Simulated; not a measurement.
Structure relaxation of CdRu3

Computed with an electronic-structure code, DFT PBE, scalar-relativistic, plane waves, PAW.

The start puts CdRu3 on the Li3N structure type (P6/mmm, No. 191), with Cd in place of N, Ru in place of Li, at a guessed volume.

The final relaxation ran on this input, with the default PAW datasets:

```yaml
crystal:
  lattice:
    - [4.506738657, 0.0, 0.0]
    - [-2.2533693285, 3.9029501652, 0.0]
    - [0.0, 0.0, 4.9978676174]
  atoms:
    - { symbol: Cd, position: [0.0, 0.0, 0.0] }
    - { symbol: Ru, position: [0.0, 0.0, 0.5] }
    - { symbol: Ru, position: [0.3333333333, 0.6666666667, 0.0] }
    - { symbol: Ru, position: [0.6666666667, 0.3333333333, 0.0] }
basis:
  ecutwfc: 420
kpoints:
  mp_grid: { grid: [12, 12, 8] }
hamiltonian:
  xc: pbe
scf:
  occupations: { method: gaussian, width: 0.1 }
output:
  forces: true
  stress: true
  eigenvalues: true
relax:
  adjacent_minimum: "off"
  f_tol: 0.01
  max_steps: 80
  cell: { stress_tol: 0.05 }
```

It can be run as:

```bash
dft run input.yaml --threads 1 --pin off --backend cpu --events-out ev --progress --plain --runs-dir out  # memory cap (--max-ram) not shown
```

End of the output:

```
SCF converged after 5 iterations
Free energy (F): -25881.917684 eV
Harris-Foulkes:  -25881.917684 eV  (|F-HF|=0.00e0)
Internal energy: -25881.869227 eV  (E = F + TS)
E sigma→0 (E₀):  -25881.893456 eV
Entropy (-TS):   -0.048457 eV (-12.114 meV/atom)
Fermi energy:    12.600214 eV
--- Per-component energies (eV) ---
  E_band       = -1061.522997
  E_kinetic    = 2044.514825
  E_local      = -10245.147880  (includes V_loc(G=0)·N_el)
  E_nonlocal   = 1071.490941
  E_hartree    = 4101.358917
  E_xc         = -741.232340
  E_vxc        = -929.451217  (∫ρ·V_xc dr)
  E_paw        = -14466.401810  (= ΣΔE_a)
  E_vpaw       = -1205.646990  (= ΣTr[D̂ρ^β])
  E_aug_tail   = -0.000526  (compensation charges beyond the density's cutoff)
  E_ewald      = -7646.451355
  E_smearing   = -0.048457  (= −TS)
  E_closure    =  0.000000  (closes the sum)
  Σ components = -25881.917684   (vs F -25881.917684, Δ=0.00e0)
--- Forces (eV/Å), atoms counted from 1 ---
  atom   1  Cd     0.00000000     0.00000000     0.00000000
  atom   2  Ru     0.00000000     0.00000000     0.00000000
  atom   3  Ru     0.00000000     0.00000000     0.00000000
  atom   4  Ru     0.00000000     0.00000000     0.00000000
  max |Σ_I F_I| component: 6.94e-18 eV/Å
--- Stress (GPa, compression-positive) ---
        0.002925       0.000000       0.000000
        0.000000       0.002925       0.000000
        0.000000       0.000000      -0.003726
  P = ⅓ Tr σ = 0.0007 GPa (0.007 kbar)
--- Relaxed structure (3 steps of the walk, 3 accepted, 1 SCFs on fresh bases) ---
  F+E_penalty+E_count = -25881.91768425 eV   max|allowed force component| = 1.850e-17 eV/Å   (the final SCF, on the basis selected at the relaxed cell)
  cell:  # Å, volume = 88.1138 Å³
    - [4.507939, 0.000000, 0.000000]
    - [-2.253969, 3.903989, 0.000000]
    - [0.000000, 0.000000, 5.006763]
  atoms:
    - { symbol: Cd, position: [0.000000, 0.000000, 0.0] }
    - { symbol: Ru, position: [0.000000, 0.000000, 0.500000] }
    - { symbol: Ru, position: [0.333333, 0.666667, 0.000000] }
    - { symbol: Ru, position: [0.666667, 0.333333, 0.0] }
```

Absolute energies hang on the potentials; compare differences alone.

The result has space group P6/mmm (No. 191). Around Cd lie 8 Ru at 2.50–2.60 Å; Ru on Wyckoff site b (1 atom of the primitive cell) is coordinated by 2 Cd at 2.50 Å; around Ru on Wyckoff site c (2 atoms of the primitive cell) lie 3 Cd at 2.60 Å and 3 Ru at 2.60 Å.

Against the elements it lies at 2.16 eV/atom. The zero of energy is the elements' standard structures at the same level; no fitted shifts are applied.

The k mesh leaves about 4 meV/atom of noise in metals.

Symmetry constrained the relaxation, so the result can be a saddle point.

Timing: 4 of the runs behind this (inputs of 2 to 4 atoms) needed 3.4 to 68 s of wall time each, on one thread (processor not recorded). For example: PBE single point, 3.4 s; PBE cell relaxation (2 runs), 34 to 68 s each. This isn't a like-for-like benchmark. The program was a development build.
